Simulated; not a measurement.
Molecular dynamics of ClH₄NSi

Input file:

```yaml
crystal:
  periodic: [false, false, false]
  atoms:
    - { symbol: Si, position_ang: [0.004356, 0.06024, 0.058914] }
    - { symbol: "N", position_ang: [0.067876, 0.174612, 1.764391] }
    - { symbol: H, position_ang: [-0.821246, 0.212402, 2.2912] }
    - { symbol: H, position_ang: [0.743819, -0.418358, 2.275252] }
    - { symbol: H, position_ang: [1.337916, 0.15888, -0.473292] }
    - { symbol: H, position_ang: [-0.895934, 1.061233, -0.449838] }
    - { symbol: Cl, position_ang: [-0.750888, -1.795708, -0.628326] }
basis:
  gaussian: { orbitals: STO-3G }
hamiltonian:
  xc: cam_b3lyp
  dispersion: d4
md:
  timestep: 0.5
  n_steps: 150
  ensemble: nvt_langevin
  temperature: 700.0
  initial_velocities: maxwell_boltzmann
  seed: 568148
  friction: 0.05
```

Run as:

```bash
$ dft run input.yaml --threads 1 --pin off --max-ram 2048MiB --backend cpu --events-out ev --progress --plain --runs-dir out
```

It starts from a relaxed structure.

Output, in part (step lines, the closing report, with atoms numbered from 0):

```
md step     0: t =     0.00 fs  T =   600.0 K  F+E_penalty+E_count = -21707.88990652 eV  E_kin = 0.542892 eV  (20 SCF iters)
[... lines left out ...]
Total energy: -21707.28640627 eV, -797.7280617033 hartree
Atom 0 at    -0.168527     0.049123    -0.273035 Å, force    -2.664020     3.910821    -2.276463 eV/Å
Atom 1 at    -0.339192     0.589818     1.321565 Å, force     0.322168    -1.822423     3.565400 eV/Å
Atom 2 at    -1.303813     0.773749     1.739250 Å, force     0.907621    -0.159870    -0.990900 eV/Å
Atom 3 at     0.083575    -0.168866     1.984921 Å, force    -0.606156     1.745477    -0.809073 eV/Å
Atom 4 at     1.155423    -0.016674    -0.701856 Å, force     1.403406     0.353345    -0.111549 eV/Å
Atom 5 at    -1.056842     1.085863    -1.052501 Å, force     1.608336    -1.992189     0.936775 eV/Å
Atom 6 at    -0.761486    -1.842801    -0.687889 Å, force    -0.971353    -2.035162    -0.314190 eV/Å
Dipole moment:     0.020497     0.313781     0.273789 e Å
```

The steps, from the saved trajectory:

| time (fs) | T (K) | potential energy less start (eV) |
| --- | --- | --- |
| 0 | 600 | 0.000 |
| 2.5 | 411 | 0.245 |
| 5 | 521 | 0.241 |
| 7.5 | 462 | 0.253 |
| 10 | 532 | 0.469 |
| 12.5 | 759 | 0.342 |
| 15 | 796 | 0.474 |
| 17.5 | 866 | 0.391 |
| 20 | 959 | 0.287 |
| 22.5 | 657 | 0.554 |
| 25 | 1169 | 0.205 |
| 27.5 | 894 | 0.408 |
| 30 | 747 | 0.515 |
| 32.5 | 685 | 0.448 |
| 35 | 655 | 0.438 |
| 37.5 | 710 | 0.262 |
| 40 | 491 | 0.443 |
| 42.5 | 511 | 0.286 |
| 45 | 459 | 0.267 |
| 47.5 | 840 | 0.487 |
| 50 | 853 | 0.535 |
| 52.5 | 757 | 0.494 |
| 55 | 912 | 0.339 |
| 57.5 | 661 | 0.413 |
| 60 | 609 | 0.352 |
| 62.5 | 755 | 0.255 |
| 65 | 934 | 0.298 |
| 67.5 | 609 | 0.611 |
| 70 | 898 | 0.377 |
| 72.5 | 745 | 0.625 |
| 75 | 1016 | 0.604 |

All steps were run. A run of 0.075 ps of so small a system gives no equilibrium averages. Limits of this set-up: minimal basis.

The same pairs are bonded in the first frame and the last. Pairs count as bonded within 1.25 times the sum of covalent radii (0.12 Å more for H–H).

Last frame:

```xyz
7
Properties=species:S:1:pos:R:3
Si -0.169 0.049 -0.273
N -0.339 0.590 1.322
H -1.304 0.774 1.739
H 0.084 -0.169 1.985
H 1.155 -0.017 -0.702
H -1.057 1.086 -1.052
Cl -0.761 -1.843 -0.688
```

Time of the run: 2.9 min on 1 thread of Arm Neoverse V1, on a shared host, peak memory 0.086 GiB.
